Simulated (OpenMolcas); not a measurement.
**C5H10 (SMILES CC1(C)CC1): levels of theory compared**

Wanted: a comparison of 3 runs (SOGGA11/pcseg-0, SOGGA11/pcseg-1, SOGGA11/aug-pcseg-1) of C5H10. 

The results are computed with OpenMolcas 26.06.

## 1. The structure to begin with

C5H10 has 15 atoms, charge 0, and is taken as a singlet. As SMILES, `CC1(C)CC1`. The shape is that of a GFN2-xTB optimisation.

Bond lengths: C1–C2 1.512 Å, C2–C3 1.512 Å, C2–C4 1.500 Å, C2–C5 1.500 Å, C4–C5 1.502 Å, C1–H6 1.087 Å, C1–H7 1.089 Å, C1–H8 1.089 Å, C3–H9 1.089 Å, C3–H10 1.087 Å, C3–H11 1.089 Å, C4–H12 1.080 Å, C4–H13 1.080 Å, C5–H14 1.080 Å, C5–H15 1.080 Å. Some angles: C1–C2–C3 113.6°, C1–C2–C4 118.3°, C1–C2–C5 118.3°, C3–C2–C4 118.3°, C3–C2–C5 118.3°, C4–C2–C5 60.1°, C2–C4–C5 60.0°, C2–C5–C4 60.0°, C2–C1–H6 110.9°, C2–C1–H7 110.4°.

## 2. A single-point energy at SOGGA11/pcseg-0 (run 1)

job.input reads:

```
>>> EXPORT MOLCAS_PRINT=2

&GATEWAY
 BasLib=$CurrDir
 Coord
 15
 angstrom
 C       -1.129190      -0.851540      -0.642290
 C        0.009800      -0.054110      -0.048010
 C        1.371650      -0.479980      -0.548140
 C       -0.113190       0.411590       1.372710
 C       -0.216270       1.399540       0.246030
 H       -2.085940      -0.507240      -0.257630
 H       -1.137920      -0.750740      -1.726900
 H       -1.020440      -1.907780      -0.398950
 H        1.551890      -1.527740      -0.310780
 H        2.157180       0.116250      -0.090330
 H        1.433910      -0.360300      -1.629050
 H       -1.011700       0.167250       1.919330
 H        0.773640       0.430670       1.988260
 H        0.601050       2.089000       0.097080
 H       -1.184460       1.825130       0.028670
 Basis=pcseg-0
 Group=NoSym

&SEWARD

&SCF
 KSDFT=2
 1.0 GGA_X_SOGGA11
 1.0 GGA_C_SOGGA11
 PrOrbitals=0
```

The basis set pcseg-0 is read from a file made from the Basis Set Exchange's data (not shown).

Command:

```
export MOLCAS_MEM=1860
pymolcas job.input > job.log
```

The log of the run:

```text
--- Start Module: gateway ---
[...]
--- Stop Module: gateway /rc=_RC_ALL_IS_WELL_ ---
--- Start Module: seward ---
[...]
      Basis functions           65
--- Stop Module: seward /rc=_RC_ALL_IS_WELL_ ---
[...]
--- Start Module: scf ---
[...]
       Convergence after  12 Iterations
[...]
::    Total KS-DFT energy                            -196.0356082088
[...]
      Total spin, S                                     0.0000000000
[...]
      Total electronic charge=   40.000000
      Total            charge=   -0.000000
[...]
      Dipole Moment (debye):
      Origin of the operator (angstrom)=   -0.0121    0.0667    0.0597
                   X= -4.7067E-03               Y=  2.4577E-02               Z=  2.1674E-02           Total=  3.3105E-02
      Quadrupole Moment (debye*angstrom):
[...]
--- Stop Module: scf /rc=_RC_ALL_IS_WELL_ ---
[...]
```

Run time: 9 s. Hardware: 1 thread of Arm Neoverse V1, shared host; peak memory 0.4 GiB.

## 3. A single-point energy at SOGGA11/pcseg-1 (run 2)

job.input reads:

```
* C5H10 Kohn-Sham DFT

&GATEWAY
  BasLib
  $CurrDir
  Coord
  15
  angstrom
  C       -1.129190      -0.851540      -0.642290
  C        0.009800      -0.054110      -0.048010
  C        1.371650      -0.479980      -0.548140
  C       -0.113190       0.411590       1.372710
  C       -0.216270       1.399540       0.246030
  H       -2.085940      -0.507240      -0.257630
  H       -1.137920      -0.750740      -1.726900
  H       -1.020440      -1.907780      -0.398950
  H        1.551890      -1.527740      -0.310780
  H        2.157180       0.116250      -0.090330
  H        1.433910      -0.360300      -1.629050
  H       -1.011700       0.167250       1.919330
  H        0.773640       0.430670       1.988260
  H        0.601050       2.089000       0.097080
  H       -1.184460       1.825130       0.028670
  Basis
  pcseg-1
  Group
  NoSym

&SEWARD

&SCF
  KSDFT
  2
  1.0 GGA_X_SOGGA11
  1.0 GGA_C_SOGGA11
  PrOrbitals
  0
```

The basis set pcseg-1 is read from a file made from the Basis Set Exchange's data (not shown).

Command:

```
export MOLCAS_MEM=1860
pymolcas job.input > job.log
```

The log of the run:

```text
--- Start Module: gateway ---
[...]
--- Stop Module: gateway /rc=_RC_ALL_IS_WELL_ ---
--- Start Module: seward ---
[...]
      Basis functions          120
--- Stop Module: seward /rc=_RC_ALL_IS_WELL_ ---
[...]
--- Start Module: scf ---
[...]
       Convergence after  13 Iterations
[...]
::    Total KS-DFT energy                            -196.5119216865
[...]
      Total spin, S                                     0.0000000000
[...]
      Total electronic charge=   40.000000
      Total            charge=   -0.000000
[...]
      Dipole Moment (debye):
      Origin of the operator (angstrom)=   -0.0121    0.0667    0.0597
                   X=  2.1523E-02               Y= -1.2046E-01               Z= -1.0764E-01           Total=  1.6297E-01
      Quadrupole Moment (debye*angstrom):
[...]
--- Stop Module: scf /rc=_RC_ALL_IS_WELL_ ---
[...]
```

It took 29 s on 1 thread of Arm Neoverse V1, shared host; peak memory 0.76 GiB.

## 4. A single-point energy at SOGGA11/aug-pcseg-1 (RICD fitting) (run 3)

job.inp reads:

```
&GATEWAY
BasLib
$CurrDir
Coord
15
angstrom
C       -1.129190      -0.851540      -0.642290
C        0.009800      -0.054110      -0.048010
C        1.371650      -0.479980      -0.548140
C       -0.113190       0.411590       1.372710
C       -0.216270       1.399540       0.246030
H       -2.085940      -0.507240      -0.257630
H       -1.137920      -0.750740      -1.726900
H       -1.020440      -1.907780      -0.398950
H        1.551890      -1.527740      -0.310780
H        2.157180       0.116250      -0.090330
H        1.433910      -0.360300      -1.629050
H       -1.011700       0.167250       1.919330
H        0.773640       0.430670       1.988260
H        0.601050       2.089000       0.097080
H       -1.184460       1.825130       0.028670
Basis
aug-pcseg-1
Group
NoSym
RICD
&SEWARD
&SCF
KSDFT
2
1.0 GGA_X_SOGGA11
1.0 GGA_C_SOGGA11
PrOrbitals
0
```

The basis set aug-pcseg-1 is read from a file made from the Basis Set Exchange's data (not shown).

Command:

```
export MOLCAS_MEM=1860
pymolcas job.inp > job.log
```

The log of the run:

```text
--- Start Module: gateway ---
[...]
--- Stop Module: gateway /rc=_RC_ALL_IS_WELL_ ---
--- Start Module: seward ---
[...]
      Basis functions          205
--- Stop Module: seward /rc=_RC_ALL_IS_WELL_ ---
[...]
--- Start Module: scf ---
[...]
       Convergence after  17 Iterations
[...]
::    Total KS-DFT energy                            -196.5251403178
[...]
      Total spin, S                                     0.0000000000
[...]
      Total electronic charge=   40.000000
      Total            charge=   -0.000000
[...]
      Dipole Moment (debye):
      Origin of the operator (angstrom)=   -0.0121    0.0667    0.0597
                   X=  9.3724E-03               Y= -5.2965E-02               Z= -4.7541E-02           Total=  7.1786E-02
      Quadrupole Moment (debye*angstrom):
[...]
--- Stop Module: scf /rc=_RC_ALL_IS_WELL_ ---
[...]
```

It took 57 s on 1 thread of Arm Neoverse V1, shared host; peak memory 0.35 GiB.

## 5. Overview of the runs

```
run                               level  integral approximation  energy (Eh)  dipole moment (D)  HOMO energy (eV)  LUMO energy (eV)  wall time
  1                     SOGGA11/pcseg-0                    none  -196.035608               0.03             -6.69              0.78        9 s
  2                     SOGGA11/pcseg-1                    none  -196.511922               0.16             -6.34              1.22       29 s
  3  SOGGA11/aug-pcseg-1 (RICD fitting)                    RICD  -196.525140               0.07             -6.45             -1.59       57 s
```

## 6. Outcome

```
            quantity          value
 run 3: total energy  -196.52514 Eh
run 3: dipole moment         0.07 D
  run 3: HOMO energy       -6.45 eV
  run 3: LUMO energy       -1.59 eV
run 3: HOMO–LUMO gap        4.85 eV
```

In words: The dipole moment (its size) runs from 0.03 D (SOGGA11/pcseg-0) to 0.16 D (SOGGA11/pcseg-1). The two dipoles point in opposite directions. The HOMO–LUMO gap runs from 4.85 eV (SOGGA11/aug-pcseg-1) to 7.56 eV (SOGGA11/pcseg-1). All runs together took 95 s, the longest 57 s.
